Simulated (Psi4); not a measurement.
# C2F4 (tetrafluoroethylene) at PBE/6-31G(d) (spherical functions)

What is the vertical ionisation energy of C2F4 (tetrafluoroethylene) at PBE/6-31G* (spherical functions)? 

The calculation is run with Psi4 1.11.

1 further run of the same task is left out (set aside as unsound or not needed).

**1. Starting point**

C2F4 has 6 atoms, charge 0, and is taken as a singlet. SMILES: `FC(F)=C(F)F`. Geometry: relaxed at PBE0-D4/def2-TZVP.

Bond lengths: F1–C2 1.310 Å, C2–F3 1.310 Å, C2–C4 1.320 Å, C4–F5 1.310 Å, C4–F6 1.310 Å. Angles: F1–C2–F3 113.3°, F1–C2–C4 123.4°, F3–C2–C4 123.4°, C2–C4–F5 123.4°, C2–C4–F6 123.4°, F5–C4–F6 113.3°.

**2. A single-point energy at PBE/6-31G(d) (spherical functions)**

Contents of run.py:

```python
import psi4

psi4.set_memory(1600000000)
psi4.set_num_threads(1)
psi4.set_output_file('run.log', False)

geom = psi4.geometry("""
F      2.20946778    -2.14389429    -1.33792610
C      0.38266954    -1.20980266     0.04856596
F     -0.63778257    -2.87351755     1.57281905
C     -0.35602440     1.16936253    -0.07766774
F      0.66423873     2.83326638    -1.60173186
F     -2.18301162     2.10345415     1.30882431
units bohr
symmetry c1
""")

psi4.set_options({
    'basis': '6-31G*',
    'puream': True,
    'e_convergence': 1e-09,
    'd_convergence': 1e-08,
    'scf_type': 'pk',
    'dft_radial_points': 99,
    'dft_spherical_points': 590,
})

e_tot, wfn = psi4.energy("pbe", molecule=geom, return_wfn=True)
psi4.oeprop(wfn, "MULLIKEN_CHARGES", "MAYER_INDICES", "DIPOLE")
print('E =', round(e_tot, 9))
for k, v in sorted(psi4.core.scalar_variables().items()):
    print(f'{k:45s} {v:18.10f}')
```

Started as:

```bash
$ python run.py
```

run.log:

```text
[...]
  Running in c1 symmetry.
[...]
  Nuclear repulsion =  245.555220822946922
[...]
  Multiplicity = 1
[...]
  Nalpha       = 24
  Nbeta        = 24
[...]
    Number of basis functions: 84
[...]
   @RKS iter   1:  -474.97813804985259    5.59292e-02   4.77007e-03 ADIIS/DIIS
[...]
   @RKS iter  11:  -475.04051927309052    3.41061e-13   2.13301e-10 DIIS
[...]
    Orbital Energies [Eh]
    ---------------------
    Doubly Occupied:
       1A    -24.314613     2A    -24.314537     3A    -24.314534
       4A    -24.314505     5A    -10.053646     6A    -10.053050
       7A     -1.198502     8A     -1.184331     9A     -1.141240
      10A     -1.130093    11A     -0.719708    12A     -0.586245
      13A     -0.545172    14A     -0.541246    15A     -0.499478
      16A     -0.483385    17A     -0.437981    18A     -0.409141
      19A     -0.383625    20A     -0.379025    21A     -0.376765
      22A     -0.374350    23A     -0.356484    24A     -0.199705
[...]
  @RKS Final Energy:  -475.04051927309052
   => Energetics <=
    Nuclear Repulsion Energy =            245.5552208229469215
    One-Electron Energy =               -1147.2814247829419401
    Two-Electron Energy =                 478.9645316722974826
    DFT Exchange-Correlation Energy =     -52.2788469853930025
    Empirical Dispersion Energy =           0.0000000000000000
    VV10 Nonlocal Energy =                  0.0000000000000000
    Total Energy =                       -475.0405192730905242
[...]
 Multipole Moments:
 ------------------------------------------------------------------------------------
     Multipole            Electronic (a.u.)      Nuclear  (a.u.)        Total (a.u.)
 ------------------------------------------------------------------------------------
 L = 1.  Multiply by 2.5417464519 to convert [e a0] to [Debye]
 Dipole X            :          0.0001145            0.0000453            0.0001598
 Dipole Y            :         -0.0000511           -0.0000226           -0.0000738
 Dipole Z            :         -0.0000972           -0.0000226           -0.0001199
 Magnitude           :                                                    0.0002130
[...]
  Mulliken Charges: (a.u.)
   Center  Symbol    Alpha    Beta     Spin     Total
       1     F     4.61063  4.61063  0.00000 -0.22127
       2     C     2.77870  2.77870  0.00000  0.44259
       3     F     4.61065  4.61065  0.00000 -0.22131
       4     C     2.77871  2.77871  0.00000  0.44258
       5     F     4.61064  4.61064  0.00000 -0.22128
       6     F     4.61066  4.61066  0.00000 -0.22132
   Total alpha = 24.00000, Total beta = 24.00000, Total charge =  0.00000
  Mayer Bond Indices:
[...]
```

The script printed:

```text
E = -475.040519273
CURRENT ENERGY                                   -475.0405192731
CURRENT REFERENCE ENERGY                         -475.0405192731
DD SOLVATION ENERGY                                 0.0000000000
DFT FUNCTIONAL TOTAL ENERGY                      -475.0405192731
DFT TOTAL ENERGY                                 -475.0405192731
DFT VV10 ENERGY                                     0.0000000000
DFT XC ENERGY                                     -52.2788469854
GRID ELECTRONS ALPHA                               23.9999999026
GRID ELECTRONS BETA                                23.9999999026
GRID ELECTRONS TOTAL                               47.9999998053
NUCLEAR REPULSION ENERGY                          245.5552208229
ONE-ELECTRON ENERGY                             -1147.2814247829
PCM POLARIZATION ENERGY                             0.0000000000
PE ENERGY                                           0.0000000000
SCF ITERATION ENERGY                             -475.0405192731
SCF ITERATIONS                                     11.0000000000
SCF TOTAL ENERGY                                 -475.0405192731
TWO-ELECTRON ENERGY                               478.9645316723
XC GRID RADIAL POINTS                              99.0000000000
XC GRID SPHERICAL POINTS                          590.0000000000
XC GRID TOTAL POINTS                           331355.0000000000
```

Run time: 8.7 s. Hardware: 1 thread of Intel Xeon 6975P-C (Granite Rapids), shared host; peak memory 0.98 GiB.

**3. The doublet cation: energy and forces at UPBE/6-31G(d) (spherical functions)**

Contents of c2f4.xyz:

```xyz
6
C2F4
F      1.169200    -1.134500    -0.708000
C      0.202500    -0.640200     0.025700
F     -0.337500    -1.520600     0.832300
C     -0.188400     0.618800    -0.041100
F      0.351500     1.499300    -0.847600
F     -1.155200     1.113100     0.692600
```

Contents of c2f4.py:

```python
import psi4

psi4.set_memory(1600000000)
psi4.set_num_threads(1)
psi4.core.set_output_file('psi4.out', False)

with open('c2f4.xyz') as f:
    atoms = ''.join(f.readlines()[2:])
geom = psi4.geometry('1 2\n' + atoms + 'symmetry c1\nno_reorient\nno_com')

psi4.set_options({
    'reference': 'uks',
    'puream': True,
    'e_convergence': 1e-09,
    'd_convergence': 1e-08,
    'scf_type': 'pk',
    'dft_radial_points': 99,
    'dft_spherical_points': 590,
    'maxiter': 200,
})

e, wfn = psi4.gradient('pbe/6-31G*', molecule=geom, return_wfn=True)
print('gradient / Eh bohr^-1')
print(e.np.round(6))
print(f'energy = {wfn.energy():.10f} Eh')
for k, v in sorted(psi4.core.scalar_variables().items()):
    print(f'{k:45s} {v:18.10f}')
```

Started as:

```bash
$ python c2f4.py
```

psi4.out:

```text
[...]
  Running in c1 symmetry.
[...]
  Nuclear repulsion =  245.555220689731556
[...]
  Multiplicity = 2
[...]
  Nalpha       = 24
  Nbeta        = 23
[...]
    Number of basis functions: 84
[...]
   @UKS iter   1:  -474.67403984452920    3.60027e-01   2.86657e-03 DIIS/ADIIS
[...]
   @UKS iter  12:  -474.69358268433245   -1.98952e-12   7.92131e-09 DIIS
[...]
   @S^2 Observed:                7.510031711E-01
[...]
    Orbital Energies [Eh]
    ---------------------
    Alpha Occupied:
       1A    -24.622199     2A    -24.622122     3A    -24.622119
       4A    -24.622090     5A    -10.404892     6A    -10.404308
       7A     -1.499862     8A     -1.483301     9A     -1.439568
      10A     -1.427585    11A     -1.059863    12A     -0.877585
      13A     -0.841812    14A     -0.836523    15A     -0.796242
      16A     -0.790111    17A     -0.738094    18A     -0.694362
      19A     -0.679365    20A     -0.674905    21A     -0.667652
      22A     -0.661486    23A     -0.641741    24A     -0.528518
    Alpha Virtual:
      25A     -0.319090    26A     -0.271147    27A     -0.206764
[...]
  @UKS Final Energy:  -474.69358268433245
   => Energetics <=
    Nuclear Repulsion Energy =            245.5552206897315557
    One-Electron Energy =               -1132.9689403645461425
    Two-Electron Energy =                 464.5141000657064865
    DFT Exchange-Correlation Energy =     -51.7939630752243403
    Empirical Dispersion Energy =           0.0000000000000000
    VV10 Nonlocal Energy =                  0.0000000000000000
    Total Energy =                       -474.6935826843324548
[...]
 Multipole Moments:
 ------------------------------------------------------------------------------------
     Multipole            Electronic (a.u.)      Nuclear  (a.u.)        Total (a.u.)
 ------------------------------------------------------------------------------------
 L = 1.  Multiply by 2.5417464519 to convert [e a0] to [Debye]
 Dipole X            :         -0.6226626            0.6360818            0.0134192
 Dipole Y            :          0.9485996           -0.9688626           -0.0202629
 Dipole Z            :          0.6821124           -0.6967420           -0.0146296
 Magnitude           :                                                    0.0283670
[...]
  -Total Gradient:
     Atom            X                  Y                   Z
    ------   -----------------  -----------------  -----------------
       1        0.016817704460    -0.018583937404    -0.009342453132
       2       -0.042631335489     0.137402151503    -0.007303424665
       3       -0.003672289034    -0.023861925376     0.011615518654
       4        0.042695199000    -0.137429802659     0.007257402662
       5        0.003648277022     0.023858183604    -0.011591292157
       6       -0.016857488060     0.018615344475     0.009364186609
[...]
```

On the terminal:

```text
gradient / Eh bohr^-1
[[ 0.016818 -0.018584 -0.009342]
 [-0.042631  0.137402 -0.007303]
 [-0.003672 -0.023862  0.011616]
 [ 0.042695 -0.13743   0.007257]
 [ 0.003648  0.023858 -0.011591]
 [-0.016857  0.018615  0.009364]]
energy = -474.6935826843 Eh
CURRENT ENERGY                                   -474.6935826843
CURRENT REFERENCE ENERGY                         -474.6935826843
DD SOLVATION ENERGY                                 0.0000000000
DFT FUNCTIONAL TOTAL ENERGY                      -474.6935826843
DFT TOTAL ENERGY                                 -474.6935826843
DFT VV10 ENERGY                                     0.0000000000
DFT XC ENERGY                                     -51.7939630752
GRID ELECTRONS ALPHA                               23.9999998921
GRID ELECTRONS BETA                                22.9999998909
GRID ELECTRONS TOTAL                               46.9999997830
NUCLEAR REPULSION ENERGY                          245.5552206897
ONE-ELECTRON ENERGY                             -1132.9689403645
PCM POLARIZATION ENERGY                             0.0000000000
PE ENERGY                                           0.0000000000
SCF ITERATION ENERGY                             -474.6935826843
SCF ITERATIONS                                     12.0000000000
SCF TOTAL ENERGY                                 -474.6935826843
TWO-ELECTRON ENERGY                               464.5141000657
XC GRID RADIAL POINTS                              99.0000000000
XC GRID SPHERICAL POINTS                          590.0000000000
XC GRID TOTAL POINTS                           331355.0000000000
```

Run time: 15 s. Hardware: 1 thread of Intel Xeon 6975P-C (Granite Rapids), shared host; peak memory 0.98 GiB.

**4. Summary of results**

At PBE/6-31G* (spherical functions):

```
                                          quantity          value
                        singlet C2F4: total energy  -475.04052 Eh
                       singlet C2F4: dipole moment         0.00 D
                         singlet C2F4: HOMO energy       -5.43 eV
                         singlet C2F4: LUMO energy        0.39 eV
                       singlet C2F4: HOMO–LUMO gap        5.82 eV
                      doublet cation: total energy  -474.69358 Eh
doublet cation: HOMO energy (highest over α and β)      -14.38 eV
 doublet cation: LUMO energy (lowest over α and β)      -13.42 eV
                              doublet cation: ⟨S²⟩          0.751
          doublet cation: largest force on an atom     7.410 eV/Å
vertical ionisation energy (to the doublet cation)       9.441 eV
```

**Reading.** The vertical ionisation energy comes to 9.44 eV (218 kcal/mol). −ε(HOMO) before ionisation, 5.43 eV, is 4.01 eV below this ionisation energy.
